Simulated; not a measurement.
Surface energy of relaxed, unreconstructed slabs of hcp Hf (J/m²), each level at its own lattice constant:

```tsv
face	atoms in the slab	PBE	PBEsol	r²SCAN
(0001)	6	1.73	1.90	1.95
(10-10)	10	1.86	?	2.06
(10-11)	12	1.77	1.94	1.96
(11-20)	16	1.84	2.03	1.99
```

Task: Estimate the withheld value from the ratio of PBEsol and PBE on the other faces.

Result: Ratios: (0001) 1.098, (10-11) 1.096, (11-20) 1.103; mean 1.099. For the (10-10) face: 1.86 × 1.099 = 2.04 J/m². The run gives 2.03 J/m².

Levels without +SOC have no spin–orbit coupling.

The program's density-functional and Hartree–Fock values are scalar-relativistic unless marked +SOC, with PAW data made under PBE.

The program is a code for electronic structure.
